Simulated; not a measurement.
```yaml
crystal:
  periodic: [false, false, false]
  atoms:
    - {symbol: Cl, position_ang: [-0.974823, -0.124330, -0.001388]}
    - {symbol: N, position_ang: [0.582703, 0.458564, 0.003976]}
    - {symbol: O, position_ang: [1.649977, -0.125947, -0.000406]}
basis:
  gaussian: {orbitals: def2-TZVP}
magnetization: {spin_polarized: true, initial_magnetization: 2}
hamiltonian: {xc: pbe0}
relax: {f_tol: 0.004, max_steps: 80}
```

```sh
$ dft run in.yaml --threads 1 --pin off --events-out ev --progress --plain --max-ram 2176MiB
```

Steps of the relaxation (energy above the last step; positions in Å, forces in eV/Å):

```
3
step 1, 55.5 meV
Cl   -0.975   -0.124   -0.001   -0.677   -0.482   -0.004
N     0.583    0.459    0.004    1.816    0.193    0.002
O     1.650   -0.126    0.000   -1.139    0.290    0.002
```

```
3
step 2, 31.2 meV
Cl   -0.973   -0.130   -0.001   -0.634   -0.384   -0.003
N     0.592    0.467    0.004    1.091    0.336    0.003
O     1.639   -0.129    0.000   -0.458    0.048    0.000
```

```
3
step 3, 1.2 meV
Cl   -1.003   -0.147   -0.002    0.071    0.004    0.000
N     0.621    0.493    0.004    0.292   -0.192   -0.001
O     1.639   -0.138   -0.001   -0.363    0.187    0.001
```

```
3
step 4, 0.1 meV
Cl   -0.997   -0.149   -0.002   -0.026    0.010    0.000
N     0.623    0.496    0.004   -0.056    0.010    0.000
O     1.632   -0.139   -0.001    0.082   -0.020    0.000
```

```
3
step 5, 0.0 meV
Cl   -0.999   -0.148   -0.002   -0.001   -0.001    0.000
N     0.623    0.494    0.004    0.000    0.002    0.000
O     1.634   -0.138   -0.001    0.001   -0.001    0.000
```

Close pairs at the end: N2–O3 1.193 Å, Cl1–N2 1.745 Å.

A stationary point of unrestricted PBE0 after 5 steps, with ⟨S²⟩ = 2.013 against 2.00 for a pure state; no frequencies were run, so it isn't proven a minimum. 17 s on 1 thread of Intel Xeon Platinum 8259CL, shared host.
